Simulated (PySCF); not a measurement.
Spectrum to structure. Method used: PySCF, TDDFT PBE0/def2-SVPD, vertical, gas phase, core orbitals frozen in the response. Geometries: GFN2-xTB, one conformer each.

```csv
state,ν̃ (cm⁻¹),f,"main configurations (H = HOMO, L = LUMO)"
S1,53120,0.082,"H→L (47%), H→L+1 (42%), H→L+3 (8%)"
S2,56400,0.296,"H→L (44%), H→L+1 (36%), H→L+2 (10%)"
S3,58070,0.014,"H→L+3 (47%), H→L+2 (32%), H→L+1 (18%)"
S4,58720,0.025,"H→L+2 (50%), H→L+3 (32%)"
S5,61240,0.018,H-1→L (96%)
S6,61640,0.0043,H→L+4 (84%)
S7,63450,0.011,H-1→L+1 (92%)
S8,64380,0.020,"H→L+5 (77%), H→L+6 (12%)"
```

Triplets computed (Tamm–Dancoff): 4.28, 6.55, 7.08 eV.

Task: Which structure fits? All have the formula C4H8O2.
A. `C=COCOC`
B. `C(=O)(OC)CC`
C. `CCOCC=O`

Result: A. Its S1, at 6.59 eV, is the highest among the candidates; the nearest of the others has S1 at 6.01 eV. S1 is HOMO→LUMO (47%), HOMO→LUMO+1 (42%), HOMO→LUMO+3 (8%). Löwdin shares by element: HOMO carbon 62% or more, oxygen 25% or more; LUMO carbon 59% or more, oxygen 8% or more, hydrogen 6% or more (atoms not listed hold the other 27%). At the same level the other candidates give, for their lowest levels:
- `CCC(=O)OC`: 6.01 eV (f 0.001); 7.52 eV (f 0.016); 8.05 eV (f 0.106); 8.22 eV (f 0.012); 8.37 eV (f 0.004); T1 5.45 eV; HOMO -8.08, LUMO 0.30 eV
- `CCOCC=O`: 4.10 eV (f 0.000); 5.91 eV (f 0.001); 7.06 eV (f 0.004); 7.29 eV (f 0.021); 7.45 eV (f 0.060); T1 3.49 eV; HOMO -7.40, LUMO -1.10 eV

Conformer computed: `[CH2:1]=[CH:2][O:3][CH2:4][O:5][CH3:6]`: C1–C2–O3–C4 170°, C2–O3–C4–O5 -65°, O3–C4–O5–C6 -66°.

Time and hardware: 3 timed runs behind this (TDDFT PBE0/def2-SVPD; inputs of 14 atoms) took 24 to 40 s of wall time each, on one thread of Intel Xeon at 2.7 GHz (where recorded). Some hosts were shared with other jobs, which can slow a run.
